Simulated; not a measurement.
The input, for the program:

```yaml
crystal:
  periodic: [false, false, false]
  atoms:
    - {symbol: Si, position_ang: [0.000000, 0.000000, 0.000000]}
    - {symbol: As, position_ang: [0.000000, 0.000000, 2.453600]}
basis:
  gaussian: {orbitals: cc-pVDZ}
magnetization: {spin_polarized: true, initial_magnetization: 3}
hamiltonian: {xc: hf}
accuracy: high
output: {forces: true, orbitals: {seedname: orbitals}}
```

```sh
$ dft run in.yaml --threads 1 --pin off --events-out ev --progress --plain --max-ram 2393MiB
```

Log:

```
829 factors; integrals over basis functions are off by at most 4.5e-9 eV
mean field evaluation 1: about -68654.5185 eV, gradient 5.8e0 eV
mean field evaluation 2: about -68654.6050 eV, gradient 6.0e0 eV
mean field evaluation 4: about -68655.1553 eV, gradient 8.1e-1 eV
mean field evaluation 8: about -68655.1792 eV, gradient 5.2e-2 eV
mean field evaluation 16: about -68655.1793 eV, gradient 2.9e-8 eV
mean field evaluation 32: about -68655.1723 eV, gradient 1.2e-1 eV
mean field evaluation 64: about -68654.9671 eV, gradient 1.1e0 eV
mean field evaluation 96: about -68654.5735 eV, gradient 2.2e0 eV
mean field evaluation 128: about -68654.4532 eV, gradient 5.5e-1 eV
mean field evaluation 160: about -68655.1791 eV, gradient 7.1e-2 eV
mean field evaluation 192: about -68654.2482 eV, gradient 2.0e0 eV
mean field evaluation 224: about -68653.1614 eV, gradient 4.9e0 eV
mean field -68655.17934616 eV, -2523.0313048194 hartree, gradient 8.3e-8 eV, S^2 3.787122; 8 other end points of the search recorded, 0 dependent functions left out
the calculation of the forces begins
reference -68655.17934616 eV, -2523.0313048194 hartree; 25, 22 occupied and 20, 23 virtual orbitals, 829 factors
Total energy: -68655.17934616 eV, -2523.0313048194 hartree
Atom 0 at     0.000000     0.000000     0.000000 Å, force     0.000000    -0.000000    -0.265097 eV/Å
Atom 1 at     0.000000     0.000000     2.453600 Å, force    -0.000000     0.000000     0.265097 eV/Å
Dipole moment:     0.000000     0.000000    -0.085720 e Å
```

Forces (eV/Å):
```
Si   0.000  0.000 -0.265
As   0.000  0.000  0.265
```

Ran on 1 thread of Arm Neoverse V1, shared host: 5 s wall, 0.14 GiB peak host memory.
